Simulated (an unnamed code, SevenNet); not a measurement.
**Lattice parameter a of cubic perovskite KNbO₃ (cubic high-temperature phase) at several levels of theory**

No measured value is used here.

```tsv
level (code)	value (Å)
SevenNet-l3i5	4.057
LDA (unnamed code)	3.954
PBE (unnamed code)	[?]
HSE06 (unnamed code)	3.981
```

Task: What belongs in the gaps?

Result: 
- PBE (unnamed code), value (Å): 4.026

SevenNet-l3i5, LDA, PBE, HSE06: the relaxation could not lower the start's symmetry, so the cell can be a saddle point above a distorted one. Cutoffs and k meshes differ between the levels. The unnamed code's density-functional and Hartree–Fock values are scalar-relativistic unless marked +SOC, with PAW data made under PBE.

Machine-learned potentials (SevenNet-l3i5) are trained on DFT data: a solid inside that data is no test of them.
